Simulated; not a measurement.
Results of PBE (PAW) for hcp Lu.

Run with plane-wave cutoff 520 eV, 24×24×12 k mesh (along the axes of the cell as run), Fermi–Dirac smearing of width 0.0275 eV, scalar-relativistic PAW data made under PBE.

Computed at the level's own relaxed cell.

Elastic tensor (GPa, Voigt notation, ions relaxed):

```
   91.3    28.9    22.0     0.0     0.0     0.0
   28.9    91.3    22.0     0.0     0.0     0.0
   22.0    22.0    91.4     0.0     0.0     0.0
    0.0     0.0     0.0    30.7     0.0     0.0
    0.0     0.0     0.0     0.0    30.7     0.0
    0.0     0.0     0.0     0.0     0.0    31.2
```

Q: Work out the Voigt, Reuss and Hill averages of the bulk and shear moduli, Young's modulus and Poisson's ratio from the printed constants.

A: K_V = [C11 + C22 + C33 + 2(C12 + C13 + C23)]/9 = [274.0 + 2 × 72.9]/9 = 46.6 GPa. G_V = [274.0 − 72.9 + 3 × 92.6]/15 = 31.9 GPa. From the compliances S = C⁻¹, K_R = 46.6 and G_R = 31.8 GPa. Hill means: K = 46.6, G = 31.9 GPa. E = 9KG/(3K + G) = 78 GPa, ν = (3K − 2G)/(6K + 2G) = 0.22, K/G = 1.46.

Spin–orbit coupling is not included.

Static lattice: no zero-point or thermal effects.
